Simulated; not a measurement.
Spin states of AlCl, started from a rough parent molecule geometry. Each multiplicity (1, 3) was relaxed separately, from its own PBE0/def2-TZVP geometry; that of the singlet:

```xyz
2

Al    -0.6657    -0.5771    -0.6126
Cl     0.6657     0.5771     0.6126
```

Charge 0. Energies are electronic, without zero-point terms. Runs at multiplicity 5 are not shown (unconverged, doubtful or too high), so this orders the listed states alone. The multiplicity alone is fixed; the spatial state is the one that the search reached.

Problem. Which multiplicity is lowest with frozen-core CCSD(T)/def2-TZVP (unrestricted), and by how much?

Solution. Singlet < triplet. The singlet lies lowest; the triplet follows 68.3 kcal/mol above it.

```tsv
state	ΔE (kcal/mol)	<S²> of the reference	point group	bonding	Hessian
singlet	0.0	0.00	C∞v	same bonds	minimum
triplet	68.3	2.00	C∞v	same bonds	minimum
```

- singlet: Bonds (Å): Al1–Cl2 2.147.
- triplet: Bonds (Å): Al1–Cl2 2.118.
